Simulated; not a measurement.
Zinc-blende GaP was calculated with G0W0@PBE (plane waves, hard PAW, contour deformation).

The same calculation (at the measured cell, 20.240 Å³/atom) with different numerical settings; throughout: k mesh 2×2×2:

```tsv
run	response cutoff (eV)	empty bands	quasiparticle gap on the mesh (eV)	quasiparticle gap at Γ (eV)	rough time
1	100	169	1.700	2.568	10 core-s
2	150	310	1.776	2.543	20 core-s
3	200	478	1.807	2.532	50 core-s
4	250	668	1.823	2.528	2 core-min
5	300	877	1.833	2.528	4 core-min
```

In the column quasiparticle gap on the mesh (eV) the first row differs from the last by -0.133 and the next to last by -0.010.

The last row is no converged limit: the 2×2×2 k mesh is too coarse for the screening, so the rows show the trend with response cutoff and empty bands (raised together), not GaP's converged G0W0 gaps.

Spin–orbit coupling is not included.

The program is an electronic-structure code.
